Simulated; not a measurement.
**quartet NH2 at 6 levels**

We compute a comparison of 6 runs (U-r2SCAN/3-21G, UCAM-B3LYP/3-21G, U-r2SCAN0/6-31G*, U-wB97M-V/6-31G*, UPBE0/6-31G*, UBCCD(T)/3-21G) of quartet NH2. 

The calculation is run with an electronic-structure code.

48 further runs of the same task are left out: 48 set aside as unsound or not needed.

### Step 1. The system as given

NH2 has 3 atoms, charge 0, and is taken as a quartet. As SMILES of the parent species, `[NH2]`. The coordinates come from a GFN2-xTB relaxation. That shape belongs to the parent species and isn't relaxed for this state.

Bond lengths: N1–H2 1.014 Å, N1–H3 1.014 Å. Angles: H2–N1–H3 110.0°.

### Step 2. The energy at U-r2SCAN/3-21G (run 1)

run.yaml reads:

```yaml
basis:
  gaussian: {orbitals: 3-21G.json}
crystal:
  periodic: [false, false, false]
  atoms:
    - symbol: N
      position_ang: [0.307180, -0.182210, 0.151440]
    - symbol: H
      position_ang: [0.155580, 0.820260, 0.174790]
    - symbol: H
      position_ang: [-0.462760, -0.638040, -0.326220]
magnetization: {spin_polarized: true, initial_magnetization: 3}
hamiltonian: {xc: r2scan}
accuracy: high
```

The basis set 3-21G is read from a file made from the Basis Set Exchange's data (not shown).

Launch:

```sh
$ dft run run.yaml --threads 1 --pin off --max-ram 2610MiB --events-out events.jsonl --progress --plain --runs-dir runs
```

The log of the run:

```text
Warning: RAYON_NUM_THREADS=1 ignored (pool sized by the plan → 1); use --threads N
Functional definition: r2SCAN
  name "r2SCAN"
  parameter k0 = 0.174
  parameter k1 = 0.065
  parameter a1 = 4.9479
  exchange = r2scan_x(k0 = k0, k1 = k1, a1 = a1)
  correlation = r2scan_c
248 factors; integrals over basis functions are off by at most 4.8e-9 eV
mean field evaluation 1: about -1502.4666 eV, gradient 6.3e0 eV
mean field evaluation 2: about -1502.6015 eV, gradient 3.8e0 eV
mean field evaluation 4: about -1502.6603 eV, gradient 8.9e-2 eV
mean field evaluation 8: about -1502.6524 eV, gradient 2.2e-3 eV
mean field evaluation 16: about -1502.6524 eV, gradient 1.2e-7 eV
mean field -1502.65235456 eV, -55.2214554958 hartree, gradient 1.2e-8 eV, S^2 3.751352; 0 other end points of the search recorded, 0 dependent functions left out
reference -1502.65235510 eV, -55.2214555157 hartree; 6, 3 occupied and 7, 10 virtual orbitals, 248 factors
Total energy: -1502.65235510 eV, -55.2214555157 hartree
```

Run time: 1.6 s. Hardware: 1 thread of Arm Neoverse V1, shared host; peak memory 0.12 GiB.

### Step 3. A single-point energy at UCAM-B3LYP/3-21G (run 2)

run.yaml: that of step 2 with these lines changed.

```diff
@@ -1,3 +1 @@
-basis:
-  gaussian: {orbitals: 3-21G.json}
 crystal:
@@ -11,4 +9,6 @@
       position_ang: [-0.462760, -0.638040, -0.326220]
+basis:
+  gaussian: {orbitals: 3-21G.json}
 magnetization: {spin_polarized: true, initial_magnetization: 3}
-hamiltonian: {xc: r2scan}
+hamiltonian: {xc: {name: CAM-B3LYP}}
 accuracy: high
```

The basis set 3-21G is read from a file made from the Basis Set Exchange's data (not shown).

Launch:

```sh
$ dft run run.yaml --threads 1 --pin off --max-ram 2610MiB --events-out events.jsonl --progress --plain --runs-dir runs
```

The log of the run:

```text
Warning: RAYON_NUM_THREADS=1 ignored (pool sized by the plan → 1); use --threads N
Functional definition: CAM-B3LYP
  name "CAM-B3LYP"
  parameter alpha = 0.19
  parameter beta = 0.46
  parameter omega = 0.33/bohr
  parameter ac = 0.81
  exchange = (1 - alpha - beta)*b88_x + beta*b88_x_sr(omega) + alpha*exact_x + beta*exact_x_lr(omega)
  correlation = (1 - ac)*vwn5_c + ac*lyp_c
248 factors; integrals over basis functions are off by at most 4.8e-9 eV
99 factors; integrals over basis functions are off by at most 1.8e-9 eV
mean field evaluation 1: about -1502.4843 eV, gradient 4.1e0 eV
mean field evaluation 2: about -1502.5605 eV, gradient 1.2e0 eV
mean field evaluation 4: about -1502.5627 eV, gradient 4.8e-1 eV
mean field evaluation 8: about -1502.5637 eV, gradient 2.3e-3 eV
mean field evaluation 16: about -1502.5637 eV, gradient 1.8e-7 eV
mean field -1502.56369450 eV, -55.2181972986 hartree, gradient 2.2e-8 eV, S^2 3.750622; 0 other end points of the search recorded, 0 dependent functions left out
reference -1502.56370541 eV, -55.2181976996 hartree; 6, 3 occupied and 7, 10 virtual orbitals, 248 factors
Total energy: -1502.56370541 eV, -55.2181976996 hartree
```

Wall time 0.83 s (1 thread of Arm Neoverse V1, shared host).

Runs 3 to 5 aren't shown in full; the table further down has their settings and results.

### Step 4. The energy at UBCCD(T)/3-21G (run 6)

run.yaml reads:

```yaml
crystal:
  periodic: [false, false, false]
  atoms:
    - {symbol: N, position_ang: [0.307180, -0.182210, 0.151440]}
    - {symbol: H, position_ang: [0.155580, 0.820260, 0.174790]}
    - {symbol: H, position_ang: [-0.462760, -0.638040, -0.326220]}
basis:
  gaussian:
    orbitals: 3-21G.json
correlation:
  method: bccd_t
  frozen_orbitals: {H: 0, "N": 1}
accuracy: high
scf:
  omitted_lower_state_checks: [cluster_reference, increment]
magnetization:
  spin_polarized: true
  initial_magnetization: 3
```

The basis set 3-21G is read from a file made from the Basis Set Exchange's data (not shown).

Launch:

```sh
$ dft run run.yaml --threads 1 --pin off --max-ram 2610MiB --events-out events.jsonl --progress --plain --runs-dir runs
```

The log of the run:

```text
Warning: RAYON_NUM_THREADS=1 ignored (pool sized by the plan → 1); use --threads N
[... 12 lines left out ...]
1 core orbitals not correlated: weight in the atoms' cores, before any rotation towards them, 1.000 or more for the frozen orbitals, at most 0.000 for the correlated occupied ones
[... 25 lines left out ...]
Total energy: -1497.77435536 eV, -55.0421923316 hartree
Checks for a lower state left out: cluster_reference, increment
```

Run time: 0.36 s. Hardware: 1 thread of Arm Neoverse V1, shared host.

### Step 5. Overview of the runs

```tsv
run	level	frozen core orbitals	energy (Eh)	⟨S²⟩	wall time
1	U-r2SCAN/3-21G	–	-55.221456	3.751	1.6 s
2	UCAM-B3LYP/3-21G	–	-55.218198	3.751	0.83 s
3	U-r2SCAN0/6-31G* (spherical functions)	–	-55.534113	3.754	1.8 s
4	U-wB97M-V/6-31G* (spherical functions)	–	-55.529366	3.752	6.3 s
5	UPBE0/6-31G* (spherical functions)	–	-55.501456	3.752	0.73 s
6	UBCCD(T)/3-21G	1	-55.042192	3.753	0.36 s
```

### Step 6. What came out

| quantity | value |
| --- | --- |
| run 6: total energy | -55.04219 Eh |
| run 6: correlation energy (1 core orbital frozen) | -80.3 mEh |
| run 6: (T) correction | -0.91 mEh |
| run 6: ⟨S²⟩ of the reference determinant | 3.753 |

**Reading.** Totals of different functionals can't be ranked against each other. All runs together took 12 s, the longest 6.3 s.
